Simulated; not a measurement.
Bond length: HF/6-31G* against CCSD(T) for 8 species with O–H bonds (Å; each level at its own relaxed geometries; where no basis is named, def2-TZVP; correlated levels with the program's default frozen cores; DFT functionals carry a dispersion term only where D3 is named).

```json
[
 {"species": "[CH3O]+, singlet", "quantity": "mean O–H bond", "HF/6-31G*": "0.965", "MP2": "0.986", "CCSD(T)": "0.985", "HF/6-31G* − CCSD(T)": "-0.021"},
 {"species": "hydrogen peroxide, singlet", "quantity": "mean O–H bond", "HF/6-31G*": "0.949", "MP2": "0.969", "CCSD(T)": "0.969", "HF/6-31G* − CCSD(T)": "-0.020"},
 {"species": "BH2(OH), singlet", "quantity": "mean O–H bond", "HF/6-31G*": "0.947", "MP2": "0.965", "CCSD(T)": "0.965", "HF/6-31G* − CCSD(T)": "-0.018"},
 {"species": "[H3O2]+, singlet", "quantity": "mean O–H bond", "HF/6-31G*": "0.969", "MP2": "0.988", "CCSD(T)": "0.987", "HF/6-31G* − CCSD(T)": "-0.018"},
 {"species": "[HOSi]+, singlet", "quantity": "mean O–H bond", "HF/6-31G*": "0.952", "MP2": "0.969", "CCSD(T)": "0.967", "HF/6-31G* − CCSD(T)": "-0.015"},
 {"species": "Na(OH), singlet", "quantity": "mean O–H bond", "HF/6-31G*": "0.941", "MP2": "0.956", "CCSD(T)": "0.955", "HF/6-31G* − CCSD(T)": "-0.014"},
 {"species": "Li(OH), singlet", "quantity": "mean O–H bond", "HF/6-31G*": "0.938", "MP2": "0.953", "CCSD(T)": "0.952", "HF/6-31G* − CCSD(T)": "-0.013"},
 {"species": "hydronium, singlet", "quantity": "mean O–H bond", "HF/6-31G*": "0.969", "MP2": "0.981", "CCSD(T)": "0.981", "HF/6-31G* − CCSD(T)": "-0.012"}
]
```

Over these rows HF/6-31G* lies above CCSD(T) in 0 and below it in 8. Mean signed difference -0.016 Å (median -0.017), mean absolute 0.016 Å. Range: -0.021 ([CH3O]+, singlet) to -0.012 (hydronium, singlet); nearest: hydronium, singlet.

CCSD(T) is a level with limits of its own, so these are differences from it and not errors. How the rows were picked: each rests on the lowest structure that CCSD(T) found for a species, here main-group singlets alone whose bonds of this kind lie within 0.06 Å of each other, and only if it has the bonds drawn (isomer and cluster sets apart). 9 such values of this class stand on points that pass the checks (modes over 15 cm⁻¹, clear bonding, no singlet with degenerate open orbitals and, where defined, T1 under 0.022 for singlets or 0.03 for open shells and <S²> within 0.1 of the pure value); d metals and atoms beyond krypton are not taken. For 9 of them HF/6-31G* reaches like points (same bonds, angles within 12°, torsions within 30°, angle sums at three-coordinate atoms within 8°) that pass too. These 8, one a species, are a random draw from those not tabulated elsewhere. Differences are taken before rounding.
